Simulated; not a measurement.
The gradient vanishes at this geometry of SiH3 (point group C3v).

```xyz
4

Si     0.0000     0.0000     0.3368
H      1.4069     0.0000    -0.1123
H     -0.7035     1.2184    -0.1123
H     -0.7035    -1.2184    -0.1123
```
Charge 0, spin multiplicity 2.

Q: Minimum or saddle, according to frozen-core MP2/def2-TZVP, unrestricted?

A: Minimum. Harmonic wavenumbers (cm⁻¹): 800, 962, 962, 2279, 2312, 2312. At this point <S²> of the reference = 0.75.
